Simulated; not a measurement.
# The pair FH···C₂H₆O: a pair, distance and angle, part 2 of 2

A grid of calculations on the pair FH···C₂H₆O, to see where the energy is lowest and how it rises around there.

RHF/def2-SVPD. Earlier steps stand in the parts before.

## Step 6: Point (1.504 Å, 25.7°)

Input file input.yaml:

```yaml
crystal:
  periodic: [false, false, false]
  atoms:
    - { symbol: F, position_ang: [-0.625687, 1.620758, -2.771058] }
    - { symbol: H, position_ang: [-0.644992, 1.325276, -1.905801] }
    - { symbol: C, position_ang: [0.173711, -1.038011, 0.878014] }
    - { symbol: C, position_ang: [0.243352, 0.442414, 0.554333] }
    - { symbol: O, position_ang: [-0.627012, 0.809, -0.493302] }
    - { symbol: H, position_ang: [0.878636, -1.281468, 1.674325] }
    - { symbol: H, position_ang: [0.420153, -1.637522, 0.001843] }
    - { symbol: H, position_ang: [-0.824876, -1.320958, 1.218727] }
    - { symbol: H, position_ang: [1.240775, 0.714129, 0.216751] }
    - { symbol: H, position_ang: [0.021771, 1.043439, 1.438448] }
    - { symbol: H, position_ang: [-1.528537, 0.642621, -0.272128] }
basis:
  gaussian: { orbitals: def2-SVPD }
hamiltonian:
  xc: hf
output:
  forces: true
```

On the command line:

```bash
$ dft run input.yaml --threads 1 --pin off --max-ram 2560MiB --backend cpu --events-out ev --progress --plain --runs-dir out
```

Output, cut to the lines that bear on the results:

```text
Warning: RAYON_NUM_THREADS=1 ignored (pool sized by the plan → 1); use --threads N
[...]
Functional definition: HF
[...]
1399 factors; integrals over basis functions are off by at most 9.2e-4 eV
[...]
mean field -6909.90446645 eV, -253.9343054407 hartree, gradient 7.3e-5 eV, S^2 0.000000; 0 other end points of the search recorded, 0 dependent functions left out
[...]
reference -6909.90446645 eV, -253.9343054407 hartree; 18, 18 occupied and 124, 124 virtual orbitals, 1399 factors
Total energy: -6909.90446645 eV, -253.9343054407 hartree
Atom 0 at    -0.625687     1.620758    -2.771058 Å, force    -0.139510     0.323552    -0.897478 eV/Å
Atom 1 at    -0.644992     1.325276    -1.905801 Å, force     0.421071     0.002448     0.012741 eV/Å
Atom 2 at     0.173711    -1.038011     0.878014 Å, force    -0.028603     0.003119    -0.036138 eV/Å
Atom 3 at     0.243352     0.442414     0.554333 Å, force     0.175011     0.024065    -0.000516 eV/Å
Atom 4 at    -0.627012     0.809000    -0.493302 Å, force    -0.347669    -0.321029     0.812725 eV/Å
Atom 5 at     0.878636    -1.281468     1.674325 Å, force    -0.004004     0.016939    -0.002448 eV/Å
Atom 6 at     0.420153    -1.637522     0.001843 Å, force    -0.002834     0.005766     0.004318 eV/Å
Atom 7 at    -0.824876    -1.320958     1.218727 Å, force     0.002972    -0.002578     0.000570 eV/Å
Atom 8 at     1.240775     0.714129     0.216751 Å, force    -0.019576     0.003611    -0.005936 eV/Å
Atom 9 at     0.021771     1.043439     1.438448 Å, force    -0.011416    -0.002893    -0.026820 eV/Å
Atom 10 at    -1.528537     0.642621    -0.272128 Å, force    -0.045442    -0.053000     0.138983 eV/Å
Dipole moment:    -0.051144    -0.402328     0.950924 e Å
```

It took 6.2 s on 1 thread of Arm Neoverse N1, shared host; peak memory 0.28 GiB.

That is −6 kcal/mol from the zero.

## Step 7: The run at (1.712 Å, 0.0°)

input.yaml, as its differences from that of step 6:

```diff
@@ -3,4 +3,4 @@
   atoms:
-    - { symbol: F, position_ang: [-0.625687, 1.620758, -2.771058] }
-    - { symbol: H, position_ang: [-0.644992, 1.325276, -1.905801] }
+    - { symbol: F, position_ang: [0.131784, 0.805479, -3.007345] }
+    - { symbol: H, position_ang: [-0.150621, 0.820379, -2.137646] }
     - { symbol: C, position_ang: [0.173711, -1.038011, 0.878014] }
```

On the command line:

```bash
$ dft run input.yaml --threads 1 --pin off --max-ram 2560MiB --backend cpu --events-out ev --progress --plain --runs-dir out
```

Output, cut to the lines that bear on the results:

```text
Warning: RAYON_NUM_THREADS=1 ignored (pool sized by the plan → 1); use --threads N
[...]
[... 1 set-up line as earlier in the session ...]
[...]
1399 factors; integrals over basis functions are off by at most 9.4e-4 eV
[...]
mean field -6910.03651761 eV, -253.9391582312 hartree, gradient 7.3e-5 eV, S^2 0.000000; 0 other end points of the search recorded, 0 dependent functions left out
[...]
reference -6910.03651761 eV, -253.9391582312 hartree; 18, 18 occupied and 124, 124 virtual orbitals, 1399 factors
Total energy: -6910.03651761 eV, -253.9391582312 hartree
Atom 0 at     0.131784     0.805479    -3.007345 Å, force     0.033103    -0.000088    -0.104809 eV/Å
Atom 1 at    -0.150621     0.820379    -2.137646 Å, force    -0.010852    -0.000263     0.033574 eV/Å
Atom 2 at     0.173711    -1.038011     0.878014 Å, force    -0.001565    -0.001242    -0.003080 eV/Å
Atom 3 at     0.243352     0.442414     0.554333 Å, force     0.017669    -0.003572     0.012802 eV/Å
Atom 4 at    -0.627012     0.809000    -0.493302 Å, force    -0.028258     0.000196     0.071298 eV/Å
Atom 5 at     0.878636    -1.281468     1.674325 Å, force    -0.000365     0.001548    -0.000565 eV/Å
Atom 6 at     0.420153    -1.637522     0.001843 Å, force    -0.000075     0.000628     0.000698 eV/Å
Atom 7 at    -0.824876    -1.320958     1.218727 Å, force     0.000146     0.000183     0.000170 eV/Å
Atom 8 at     1.240775     0.714129     0.216751 Å, force    -0.002259     0.000120    -0.001396 eV/Å
Atom 9 at     0.021771     1.043439     1.438448 Å, force    -0.002174     0.000498    -0.004388 eV/Å
Atom 10 at    -1.528537     0.642621    -0.272128 Å, force    -0.005370     0.001993    -0.004305 eV/Å
Dipole moment:    -0.229380    -0.191972     0.906729 e Å
```

It took 6.3 s on 1 thread of Arm Neoverse N1, shared host; peak memory 0.28 GiB.

On the map this point reads −9 kcal/mol.

## Step 8: The run at (1.504 Å, −77.1°)

input.yaml, as its differences from that of step 7:

```diff
@@ -3,4 +3,4 @@
   atoms:
-    - { symbol: F, position_ang: [0.131784, 0.805479, -3.007345] }
-    - { symbol: H, position_ang: [-0.150621, 0.820379, -2.137646] }
+    - { symbol: F, position_ang: [0.95236, -1.020284, -0.573451] }
+    - { symbol: H, position_ang: [0.353956, -0.328764, -0.565492] }
     - { symbol: C, position_ang: [0.173711, -1.038011, 0.878014] }
```

On the command line:

```bash
$ dft run input.yaml --threads 1 --pin off --max-ram 2560MiB --backend cpu --events-out ev --progress --plain --runs-dir out
```

Output, cut to the lines that bear on the results:

```text
Warning: RAYON_NUM_THREADS=1 ignored (pool sized by the plan → 1); use --threads N
[...]
[... 1 set-up line as earlier in the session ...]
[...]
1399 factors; integrals over basis functions are off by at most 8.4e-4 eV
[...]
mean field -6898.25778025 eV, -253.5062976172 hartree, gradient 2.1e-5 eV, S^2 0.000000; 0 other end points of the search recorded, 0 dependent functions left out
[...]
reference -6898.25778025 eV, -253.5062976172 hartree; 18, 18 occupied and 124, 124 virtual orbitals, 1399 factors
Total energy: -6898.25778025 eV, -253.5062976172 hartree
Atom 0 at     0.952360    -1.020284    -0.573451 Å, force    15.964900     3.345039   -23.770371 eV/Å
Atom 1 at     0.353956    -0.328764    -0.565492 Å, force    -0.316029    -0.827397    -4.382262 eV/Å
Atom 2 at     0.173711    -1.038011     0.878014 Å, force    -8.166562    -1.655032    14.567620 eV/Å
Atom 3 at     0.243352     0.442414     0.554333 Å, force    -1.107207     3.888176     5.928776 eV/Å
Atom 4 at    -0.627012     0.809000    -0.493302 Å, force     0.106412     0.214308    -0.679277 eV/Å
Atom 5 at     0.878636    -1.281468     1.674325 Å, force    -0.112944     0.219120     0.091450 eV/Å
Atom 6 at     0.420153    -1.637522     0.001843 Å, force    -5.360819    -6.453291     6.176540 eV/Å
Atom 7 at    -0.824876    -1.320958     1.218727 Å, force    -0.586832     0.800260     1.532368 eV/Å
Atom 8 at     1.240775     0.714129     0.216751 Å, force    -0.271249     0.597668     0.520107 eV/Å
Atom 9 at     0.021771     1.043439     1.438448 Å, force    -0.113329     0.048213    -0.118051 eV/Å
Atom 10 at    -1.528537     0.642621    -0.272128 Å, force    -0.036341    -0.177063     0.133101 eV/Å
Dipole moment:    -0.150157     0.214645     0.015766 e Å
```

It took 6.9 s on 1 thread of Arm Neoverse N1, shared host; peak memory 0.29 GiB.

On the map this point reads 262 kcal/mol.

## Step 9: Energy over the grid

225 points were computed. Energies in kcal/mol, from the two partners far apart, frozen as in the relaxed pair, each in its own basis (no counterpoise correction):

```csv
"turn of F1, H2 about O5 (°) ↓, distance O5···H2 (Å) →",1.470,1.504,1.561,1.632,1.712,1.801,1.897,2.000,2.109,2.224,2.344,2.468,2.598,2.732,2.870
90.0,4,3,1,−1,−2,−3,−3,−3,−3,−3,−3,−3,−2,−2,−2
77.1,1,0,−2,−3,−4,−4,−5,−5,−4,−4,−4,−3,−3,−3,−2
64.3,−1,−2,−3,−5,−5,−6,−6,−6,−5,−5,−5,−4,−4,−3,−3
51.4,−3,−4,−5,−6,−7,−7,−7,−7,−6,−6,−5,−5,−4,−4,−3
38.6,−4,−5,−6,−7,−8,−8,−8,−7,−7,−6,−6,−5,−5,−4,−4
25.7,−5,−6,−7,−8,−9,−9,−8,−8,−7,−7,−6,−5,−5,−4,−4
12.9,−6,−7,−8,−9,−9,−9,−9,−8,−8,−7,−6,−6,−5,−4,−4
0.0,−7,−7,−8,−9,−9,−9,−9,−8,−8,−7,−6,−6,−5,−4,−4
−12.9,−6,−7,−8,−9,−9,−9,−9,−8,−8,−7,−6,−6,−5,−4,−4
−25.7,−5,−6,−7,−8,−8,−8,−8,−8,−7,−6,−6,−5,−4,−4,−3
−38.6,−1,−2,−3,−5,−5,−6,−6,−6,−6,−5,−5,−4,−4,−3,−3
−51.4,12,10,8,6,4,2,1,0,−1,−1,−2,−2,−2,−2,−2
−64.3,63,60,54,48,42,36,31,26,21,17,13,10,8,6,4
−77.1,270,262,250,234,215,195,174,153,131,111,92,75,59,45,34
−90.0,761,756,745,728,703,667,618,559,494,427,361,300,242,189,140
```

On the same grid, dipole moment (D):

| turn of F1, H2 about O5 (°) ↓, distance O5···H2 (Å) → | 1.470 | 1.504 | 1.561 | 1.632 | 1.712 | 1.801 | 1.897 | 2.000 | 2.109 | 2.224 | 2.344 | 2.468 | 2.598 | 2.732 | 2.870 |
| --- | --- | --- | --- | --- | --- | --- | --- | --- | --- | --- | --- | --- | --- | --- | --- |
| 90.0 | 4.25 | 4.20 | 4.13 | 4.04 | 3.96 | 3.87 | 3.80 | 3.72 | 3.66 | 3.60 | 3.54 | 3.50 | 3.45 | 3.42 | 3.39 |
| 77.1 | 4.51 | 4.46 | 4.38 | 4.29 | 4.21 | 4.12 | 4.04 | 3.96 | 3.89 | 3.83 | 3.77 | 3.72 | 3.68 | 3.64 | 3.61 |
| 64.3 | 4.72 | 4.67 | 4.59 | 4.50 | 4.41 | 4.32 | 4.23 | 4.15 | 4.08 | 4.02 | 3.96 | 3.91 | 3.86 | 3.82 | 3.78 |
| 51.4 | 4.88 | 4.82 | 4.74 | 4.65 | 4.56 | 4.47 | 4.38 | 4.30 | 4.22 | 4.16 | 4.10 | 4.04 | 3.99 | 3.95 | 3.91 |
| 38.6 | 4.98 | 4.93 | 4.84 | 4.75 | 4.66 | 4.56 | 4.47 | 4.39 | 4.32 | 4.25 | 4.18 | 4.13 | 4.08 | 4.04 | 4.00 |
| 25.7 | 5.02 | 4.97 | 4.88 | 4.79 | 4.70 | 4.60 | 4.51 | 4.43 | 4.35 | 4.28 | 4.22 | 4.17 | 4.12 | 4.07 | 4.04 |
| 12.9 | 4.99 | 4.94 | 4.86 | 4.77 | 4.67 | 4.58 | 4.49 | 4.41 | 4.34 | 4.27 | 4.21 | 4.15 | 4.10 | 4.06 | 4.02 |
| 0.0 | 4.89 | 4.84 | 4.76 | 4.68 | 4.59 | 4.50 | 4.41 | 4.34 | 4.26 | 4.20 | 4.14 | 4.09 | 4.04 | 4.00 | 3.96 |
| −12.9 | 4.71 | 4.66 | 4.59 | 4.51 | 4.43 | 4.35 | 4.27 | 4.20 | 4.13 | 4.07 | 4.02 | 3.97 | 3.92 | 3.89 | 3.85 |
| −25.7 | 4.43 | 4.40 | 4.33 | 4.26 | 4.19 | 4.12 | 4.06 | 4.00 | 3.94 | 3.89 | 3.84 | 3.80 | 3.76 | 3.73 | 3.70 |
| −38.6 | 4.06 | 4.03 | 3.98 | 3.92 | 3.87 | 3.82 | 3.77 | 3.72 | 3.68 | 3.65 | 3.61 | 3.58 | 3.55 | 3.53 | 3.50 |
| −51.4 | 3.52 | 3.50 | 3.47 | 3.44 | 3.40 | 3.38 | 3.36 | 3.34 | 3.33 | 3.32 | 3.31 | 3.30 | 3.30 | 3.29 | 3.28 |
| −64.3 | 2.65 | 2.63 | 2.62 | 2.61 | 2.60 | 2.62 | 2.64 | 2.68 | 2.73 | 2.78 | 2.84 | 2.89 | 2.94 | 2.99 | 3.02 |
| −77.1 | 1.33 | 1.26 | 1.15 | 1.04 | 0.96 | 0.95 | 1.03 | 1.19 | 1.41 | 1.66 | 1.92 | 2.17 | 2.40 | 2.59 | 2.74 |
| −90.0 | 3.60 | 3.48 | 3.20 | 2.79 | 2.28 | 1.73 | 1.22 | 0.85 | 0.67 | 0.72 | 1.03 | 1.48 | 1.94 | 2.34 | 2.63 |

On the same grid, largest force on an atom (eV/Å):

```tsv
turn of F1, H2 about O5 (°) ↓, distance O5···H2 (Å) →	1.470	1.504	1.561	1.632	1.712	1.801	1.897	2.000	2.109	2.224	2.344	2.468	2.598	2.732	2.870
90.0	2	2	1	1	1	1	1	1	1	1	1	1	1	1	1
77.1	1	1	1	1	1	1	1	1	1	1	1	1	1	1	1
64.3	1	1	1	1	1	1	1	1	1	1	1	1	1	1	1
51.4	1	1	1	1	1	1	1	1	1	1	1	1	1	1	1
38.6	1	1	1	0	0	0	0	1	1	1	1	1	1	1	1
25.7	1	1	1	0	0	0	0	1	1	1	1	1	1	1	1
12.9	1	1	1	0	0	0	0	0	1	1	1	1	1	1	1
0.0	1	1	1	0	0	0	0	0	1	1	1	1	1	1	1
−12.9	1	1	1	0	0	0	0	0	1	1	1	1	1	1	1
−25.7	1	1	1	0	0	0	0	0	1	1	1	1	1	1	1
−38.6	1	1	1	1	1	1	1	1	1	1	1	1	1	1	1
−51.4	2	2	1	1	1	1	1	1	1	1	1	1	1	1	1
−64.3	7	7	6	6	5	4	4	3	2	2	2	1	1	1	1
−77.1	29	29	28	26	25	22	20	17	15	12	10	7	6	5	4
−90.0	55	56	59	62	64	64	61	57	52	46	39	32	25	18	13
```

## Step 10: Summary of results

The summary covers parts 1 to 2.

| quantity | value |
| --- | --- |
| lowest point | (1.712 Å, 0.0°), −9 kcal/mol |
| highest computed point | (1.470 Å, −90.0°), 770 kcal/mol above the lowest |
| dipole moment (D) | 0.67 at (2.109 Å, −90.0°) to 5.02 at (1.470 Å, 25.7°); 4.59 at the lowest point |
| largest force on an atom (eV/Å) | 0 at (1.712 Å, 0.0°) to 64 at (1.712 Å, −90.0°); 0 at the lowest point |
| time for the whole task | 27 min on 1 thread, shared host |

In words: The lowest computed point is at (1.712 Å, 0.0°), −9 kcal/mol from the two partners far apart, frozen as in the relaxed pair, each in its own basis (no counterpoise correction). The grid is coarse, so the lowest point of the scanned range may lie between grid points; coordinates that were held can hide deeper minima. The grid shows no well of another kind. The highest computed point, (1.470 Å, −90.0°), lies 770 kcal/mol above the lowest. Round the minimum the two coordinates are nearly uncoupled. No counterpoise correction was made, so wells between separate parts tend to come out somewhat too deep.
